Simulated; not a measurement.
Input for the program: R-PBE0/def2-TZVPPD on C2H2 (SMILES C#C) with ghost functions, monomers drawn apart or pushed together. Files ending in .json are basis or fitting sets from the Basis Set Exchange.

Input:
```yaml
crystal:
  periodic: [false, false, false]
  atoms:
    - {symbol: C, position_ang: [-0.14136296, 0.60135673, -0.49772889]}
    - {symbol: C, position_ang: [0.33868034, -0.29403580, 0.13533121]}
    - {symbol: H, position_ang: [-0.56670585, 1.39547260, -1.06143003]}
    - {symbol: H, position_ang: [0.76126688, -1.08504836, 0.70559523]}
basis:
  gaussian:
    orbitals: def2-TZVPPD.json
    ghost_atoms:
      - {symbol: C, position_ang: [0.00321752, -0.82941066, 4.93180754]}
      - {symbol: O, position_ang: [-0.55137052, -0.09857197, 5.58199968]}
hamiltonian:
  xc: {name: PBE0}
scf: {lower_state_search: off}
```

Output:

```
WARN dft: RAYON_NUM_THREADS=2 ignored (pool sized by the plan → 2); use --threads N
Functional definition: PBE0
these checks for a lower state are left out or cut short: stability, starts, cluster_reference, orbital_swaps, neighbouring_geometries, increment
integrals: 0.05 GiB planned
804 factors; their error is unknown
mean field: 0.58 GiB planned
mean field evaluation 1: about -2098.3100 eV, gradient 4.1e1 eV
mean field evaluation 2: about -2098.3682 eV, gradient 3.9e1 eV
mean field evaluation 4: about -2102.2751 eV, gradient 9.9e-2 eV
mean field evaluation 8: about -2102.2752 eV, gradient 8.0e-3 eV
mean field -2102.27515213 eV, -77.2571868676 hartree, gradient 7.7e-7 eV, S^2 0.000000; 0 other end points of the search recorded, 0 dependent functions left out
reference -2102.27517631 eV, -77.2571877560 hartree; 7, 7 occupied and 178, 178 virtual orbitals, 804 factors
Total energy: -2102.27517631 eV, -77.2571877560 hartree
Checks for a lower state left out: stability, starts, cluster_reference, orbital_swaps, neighbouring_geometries, increment
```

The calculation finished and met its thresholds.

Cost: about 1.3 core-seconds (a rough figure).
